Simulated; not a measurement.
Cn: r2SCAN-D4/def2-TZVPD single points on relaxed structures, gas phase. Each cluster is the lowest isomer that a short search found in that spin, judged at the geometry's level, and lower ones may exist. Binding counts from free atoms in the multiplicity of their measured ground term, without zero-point energy. Singlets are spin-restricted. The structures are stationary points that may keep the symmetry of their start. Remarks come from the PBE and PBE0 runs and from stability tests at other levels; not every state was tested. A HOMO above zero means that the electron is unbound at that level and held by the basis, or that self-interaction error raises the level; the energy of removing that electron tells which.

```csv
species,atoms,state,geometry,HOMO (eV),LUMO (eV),gap (eV),vertical EA (eV),binding per atom (eV),point group (within 0.1 Å),remarks
C3,3,singlet,r2SCAN-D4/def2-TZVP,-8.31,-5.42,2.90,2.26,4.62,D∞h,HOMO above zero (-1 doublet)
C5,5,singlet,PBE-D4/def2-SVP,-8.37,-5.61,2.76,2.99,5.39,D∞h,HOMO above zero (-1 doublet)
```

Problem. Estimate the rows for C6 (singlet, PBE0-D4/def2-SVP geometry).

Solution. 
| species | atoms | state | geometry | HOMO (eV) | LUMO (eV) | gap (eV) | vertical EA (eV) | binding per atom (eV) | point group (within 0.1 Å) | remarks |
| --- | --- | --- | --- | --- | --- | --- | --- | --- | --- | --- |
| C6 | 6 | singlet | PBE0-D4/def2-SVP | -7.85 | -5.31 | 2.54 | 2.51 | 5.51 | D3h | HOMO above zero (-1 doublet) |

The gap (eV) runs from 2.54 (C6) to 2.90 (C3). The vertical EA (eV) runs from 2.26 (C3) to 2.99 (C5). The binding per atom (eV) runs from 4.62 (C3) to 5.51 (C6).

Run times: 12 of the runs behind this (inputs of 3 to 6 atoms) needed 0.45 to 42 s of wall time each (median 2.5 s), on 2 to 4 threads of Arm Neoverse V1 or Arm Neoverse V2. Among them: PBE0-D4/def2-TZVP single point (3 runs, 3 to 6 atoms), 0.45 to 2.9 s each on 2 to 4 threads; PBE0-D4/def2-SVP relaxation (6 atoms), 24 s on 2 threads. The times give a sense of scale, and aren't a controlled comparison. The hosts were shared, and the program was a development build.
